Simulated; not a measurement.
Species: CHO, net charge 0, doublet state. It need not be the lowest isomer of its formula. 
Coordinates optimised at B3LYP-D3(BJ)/def2-TZVP:
```
C
O 1 1.1718
H 1 1.1249 2 124.43
```
Charge 0, spin multiplicity 2.

Parts of the frozen-core correlation energy in cc-pVDZ (hartree). Frozen orbitals: 2; correlated occupied orbitals by spin: 6 and 5; virtual: 25 and 26. Open shells are spin-unrestricted. No spin-orbit coupling. No relativistic terms.

```csv
term,value
reference (HF),-113.25918
MP2 opposite-spin,?
MP2 same-spin,?
CCSD correlation,-0.30614
(T),?
CCSDT minus CCSD(T),-0.00068
CCSDT(Q) minus CCSD(T),-0.00178
T1 diagnostic,0.023
largest doubles amplitude,0.098
<S^2> of the reference,0.763
```

Q: Some entries are withheld; supply them.

A: 
- MP2 opposite-spin, value: -0.21660
- MP2 same-spin, value: -0.07797
- (T), value: -0.01032
